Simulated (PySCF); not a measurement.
Donors bound to Al(H)3. Isolated molecules, 0 K electronic values unless said otherwise. One relaxed conformer stands for each flexible species; it need not be the lowest. Strings in code marks are SMILES.

The numbers are results of PBE-D3(BJ)/def2-TZVP // B3LYP-D3(BJ)/def2-SVP in PySCF, not measurements. 

```csv
species,LUMO (eV),S1 oscillator strength
free Lewis acid,-2.53,–
free base H2O (`O`),-0.08,–
adduct with CO ([Al(H)3(CO)]),-3.30,0.000
adduct with CH3CN ([Al(H)3(CH3CN)]),-1.92,0.000
adduct with CH3OH ([Al(H)3(CH3OH)]),-1.24,0.000
free base CH3OH (`CO`),–,0.000
```
